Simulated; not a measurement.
The input, for the program:

```yaml
crystal:
  periodic: [false, false, false]
  atoms:
    - {symbol: Si, position_ang: [0.000000, 0.000000, 0.000000]}
    - {symbol: Li, position_ang: [0.000000, 0.000000, 2.954000]}
basis:
  gaussian: {orbitals: aug-cc-pVDZ}
magnetization: {spin_polarized: true, initial_magnetization: 1}
correlation: {method: ccsdt_q, electrons: outside_noble_gas}
```

```sh
$ dft run in.yaml --threads 1 --pin off --events-out ev --progress --plain --max-ram 2393MiB
```

Log:

```
836 factors; integrals over basis functions are off by at most 2.5e-7 eV
mean field evaluation 1: about -8062.1319 eV, gradient 3.5e0 eV
mean field evaluation 2: about -8062.1351 eV, gradient 3.5e0 eV
mean field evaluation 4: about -8062.3975 eV, gradient 3.0e-1 eV
mean field evaluation 8: about -8062.4081 eV, gradient 2.4e-1 eV
mean field evaluation 16: about -8062.4875 eV, gradient 5.6e-3 eV
mean field evaluation 32: about -8062.4243 eV, gradient 1.4e0 eV
mean field evaluation 64: about -8062.3664 eV, gradient 8.9e-2 eV
mean field evaluation 96: about -8062.3719 eV, gradient 1.2e-1 eV
mean field evaluation 128: about -8062.5947 eV, gradient 8.7e-1 eV
mean field evaluation 160: about -8061.3988 eV, gradient 2.0e0 eV
...
cycle  52  -2.57545138 eV  change   -1.9e-8 eV  update   2.7e-7
cycle   1  -2.57545147 eV  update   2.9e-7
cycle   2  -2.57545152 eV  change   -5.8e-8 eV  update   2.4e-7
cycle   3  -2.57545168 eV  change   -1.6e-7 eV  update   2.3e-7
cycle   4  -2.57545201 eV  change   -3.3e-7 eV  update   2.0e-7
cycle   5  -2.57545238 eV  change   -3.7e-7 eV  update   1.8e-7
cycle   6  -2.57545261 eV  change   -2.3e-7 eV  update   1.5e-7
cycle   7  -2.57545275 eV  change   -1.4e-7 eV  update   1.0e-7
cycle   8  -2.57545284 eV  change   -9.8e-8 eV  update   7.1e-8
cycle   9  -2.57545291 eV  change   -6.3e-8 eV  update   5.2e-8
perturbative correction -0.14244245 eV, -0.0052346635 hartree
WARN: the results are in doubt because among natural orbitals full CI differs from the method by +0.571 eV
Total energy: -8065.51965314 eV, -296.4023802473 hartree
In doubt: among natural orbitals full CI differs from the method by +0.571 eV
```

Ran on 1 thread of Arm Neoverse V1, shared host: 53 s wall, 0.23 GiB peak host memory.
